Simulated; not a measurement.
in.yaml

```yaml
crystal:
  periodic: [false, false, false]
  atoms:
    - {symbol: H, position_ang: [-2.743086, 0.000000, -0.000002]}
    - {symbol: H, position_ang: [-1.351086, 0.000000, -0.000001]}
    - {symbol: Si, position_ang: [0.088914, 0.000000, 0.000000]}
    - {symbol: H, position_ang: [0.538887, -1.416253, 0.000001]}
    - {symbol: H, position_ang: [0.538888, 0.708126, -1.226511]}
    - {symbol: H, position_ang: [0.538887, 0.708127, 1.226511]}
basis:
  gaussian: {orbitals: 6-31G}
magnetization: {spin_polarized: false, initial_magnetization: 1}
correlation: {method: sc_nevpt2, electrons: outside_noble_gas, active_space: {window: {electrons: 5, orbitals: 4}}}
accuracy: high
```

```sh
$ dft run in.yaml --threads 1 --pin off --events-out ev --progress --plain --max-ram 2393MiB
```

Log:

```
539 factors; integrals over basis functions are off by at most 3.5e-9 eV
mean field evaluation 1: about -7935.3888 eV, gradient 8.6e0 eV
mean field evaluation 2: about -7935.3931 eV, gradient 8.6e0 eV
mean field evaluation 4: about -7936.3241 eV, gradient 6.1e-1 eV
mean field evaluation 8: about -7936.3290 eV, gradient 4.1e-7 eV
mean field -7936.32896517 eV, -291.6547100329 hartree, gradient 3.4e-8 eV, S^2 0.750000; 0 other end points of the search recorded, 0 dependent functions left out
reference -7936.32896517 eV, -291.6547100329 hartree; 10, 9 occupied and 13, 14 virtual orbitals, 539 factors
state -7936.74311527 eV, -291.6699297686 hartree
state -7936.74311527 eV, -291.6699297686 hartree; corrected -7938.13771998 eV, -291.7211805462 hartree
state -7936.74311524 eV, -291.6699297673 hartree
state -7936.74311524 eV, -291.6699297673 hartree; corrected -7938.13771995 eV, -291.7211805453 hartree
state -7936.74311527 eV, -291.6699297686 hartree; corrected -7938.13771998 eV, -291.7211805462 hartree
Total energy: -7938.13771998 eV, -291.7211805462 hartree
```

Ran on 1 thread of Arm Neoverse V2, shared host: 0.54 s wall, 0.07 GiB peak host memory.
